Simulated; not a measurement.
# Al₂H₅N, SMILES [AlH2][NH][AlH2]: the energy of protonation at one site

With the program through its Python package.

Notebook, run cell by cell (the value of a cell's last expression is shown):

In [1]:
```python
from dataclasses import dataclass
import warnings

import dft as az
import numpy as np
```

In [2]:
```python
@dataclass
class Options:
    basis: str = "6-31G*"
    level: str = "mp2"
    charge: int = 1
    fmax: float = 0.01
```

In [3]:
```python
opts = Options()
```

In [4]:
```python
GEOMETRY = """
Al   -0.80800    0.86350   -0.70530
N     0.23110    0.61240    0.82280
Al    0.84940   -1.17650    0.68830
H    -1.91100   -0.15690   -1.06630
H    -1.23240    2.40460   -1.11750
H     1.06400    1.25890    0.72960
H     1.99470   -1.51100   -0.41580
H    -0.09560   -2.35210    1.00840
"""
```

In [5]:
```python
warnings.simplefilter("ignore", az.DeckWarning)
```

In [6]:
```python
al2h5n = az.Crystal.molecule()
for line in GEOMETRY.strip().splitlines():
    symbol, *xyz = line.split()
    al2h5n = al2h5n.atom(symbol, [float(v) for v in xyz])
```

In [7]:
```python
calculation = (
    al2h5n.calculation()
    .basis(gaussian=opts.basis)
    .correlation(opts.level)
)
symbols = [site.symbol for site in al2h5n.cartesian_sites]
start = np.array([site.position_ang for site in al2h5n.cartesian_sites], dtype=float)
data = calculation.relax(force_tolerance=0.01).run(threads=1).report
end = np.array(data["positions_ang"])
```

In [8]:
```python
# put the proton on the side away from the neighbours, slightly off axis
away = sum((end[1] - end[j]) / np.linalg.norm(end[1] - end[j]) for j in [0, 2, 5]) + np.array([0.15, 0.1, -0.2])
proton = end[1] + 1.0 * away / np.linalg.norm(away)
acid = az.Crystal.molecule()
for symbol, place in zip(symbols, end):
    acid = acid.atom(symbol, place.tolist())
acid = acid.atom("H", proton.tolist())
protonated = (
    acid.calculation()
    .basis(gaussian=opts.basis)
    .correlation(opts.level)
    .charge(opts.charge)
    .relax(force_tolerance=opts.fmax, max_steps=80)
)
after = protonated.run(threads=1).report
xyz = np.array(after["positions_ang"])
reach = np.linalg.norm(xyz[:-1] - xyz[-1], axis=1)
print(f"base {data['free_energy_ev']:.5f} eV, protonated {after['free_energy_ev']:.5f} eV")
print(f"the proton ends {reach.min():.3f} A from {symbols[reach.argmin()]}{reach.argmin()}")
print(f"electronic proton affinity {96.485332 * (data['free_energy_ev'] - after['free_energy_ev']):.1f} kJ/mol")
```
```text
base -14734.40869 eV, protonated -14743.72215 eV
the proton ends 1.029 A from N1
electronic proton affinity 898.6 kJ/mol
```

Notes:
- Total energies depend on the basis set; only differences at equal settings carry meaning.
- The proton is put on one chosen atom, which needn't be the most basic site, so the molecule's proton affinity can be higher; the ends are stationary points, not checked by frequencies, and zero-point and thermal terms count only where printed.
- Finished in 81 s on 1 thread of Arm Neoverse V1, with other jobs on the host, peak memory 0.21 GiB.
